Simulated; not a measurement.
Input for the program: R-CCSD(T)/aug-cc-pV(D+d)Z on CH4 (SMILES C) with ghost functions, monomers drawn apart or pushed together. Files ending in .json are basis or fitting sets from the Basis Set Exchange.

Input:
```yaml
crystal:
  periodic: [false, false, false]
  atoms:
    - {symbol: C, position_ang: [0.00177899, -0.09046503, 0.20816642]}
    - {symbol: H, position_ang: [0.38483717, -0.03687533, -0.80989607]}
    - {symbol: H, position_ang: [-0.33411219, -1.10567794, 0.41539288]}
    - {symbol: H, position_ang: [0.79038180, 0.18139651, 0.90802214]}
    - {symbol: H, position_ang: [-0.83479929, 0.59879233, 0.31607937]}
basis:
  gaussian:
    orbitals: aug-cc-pV_D+d_Z.json
    ghost_atoms:
      - {symbol: Si, position_ang: [-0.89197657, 0.03459162, 4.46914984]}
      - {symbol: Cl, position_ang: [1.12535939, 0.46866903, 4.59294641]}
      - {symbol: H, position_ang: [-1.55218521, 1.09348627, 3.68283710]}
      - {symbol: H, position_ang: [-1.43901014, -0.00673522, 5.83950047]}
      - {symbol: H, position_ang: [-1.05060300, -1.27585145, 3.81134632]}
magnetization: {spin_polarized: false}
correlation: {method: ccsd_t, electrons: outside_noble_gas}
scf: {lower_state_search: off}
```

It printed:

```
Functional definition: HF
[...]
these checks for a lower state are left out or cut short: stability, starts, cluster_reference, orbital_swaps, neighbouring_geometries, increment
integrals: 0.35 GiB planned
1181 factors; integrals over basis functions are off by at most 1.5e-3 eV
mean field: 0.26 GiB planned
mean field evaluation 1: about -1092.4812 eV, gradient 2.4e1 eV
mean field evaluation 2: about -1092.4812 eV, gradient 2.4e1 eV
mean field evaluation 4: about -1093.8792 eV, gradient 1.5e0 eV
mean field evaluation 8: about -1093.8908 eV, gradient 1.9e-4 eV
mean field -1093.89081790 eV, -40.1997460921 hartree, gradient 8.9e-7 eV, S^2 0.000000; 0 other end points of the search recorded, 0 dependent functions left out
1 core orbitals not correlated
reference -1093.89081790 eV, -40.1997460921 hartree; 4, 4 occupied and 145, 145 virtual orbitals, 1181 factors
second order -4.57428865 eV of doubles, -0.00000000 eV of singles
coupled cluster: 1.03 GiB planned
cycle   1  -5.04820785 eV  change   -4.7e-1 eV  update   4.2e-2
cycle   2  -5.19786254 eV  change   -1.5e-1 eV  update   1.3e-2
cycle   3  -5.20877894 eV  change   -1.1e-2 eV  update   3.0e-3
cycle   4  -5.20903303 eV  change   -2.5e-4 eV  update   8.0e-4
cycle   5  -5.20902149 eV  change    1.2e-5 eV  update   2.0e-4
cycle   6  -5.20905591 eV  change   -3.4e-5 eV  update   5.7e-5
cycle   7  -5.20907211 eV  change   -1.6e-5 eV  update   1.4e-5
cycle   8  -5.20907646 eV  change   -4.3e-6 eV  update   4.0e-6
perturbative correction -0.12270867 eV, -0.0045094605 hartree
Total energy: -1099.22260303 eV, -40.3956855815 hartree
Checks for a lower state left out: stability, starts, cluster_reference, orbital_swaps, neighbouring_geometries, increment
```

Self-consistency was reached.

Cost: roughly 13 core-seconds.
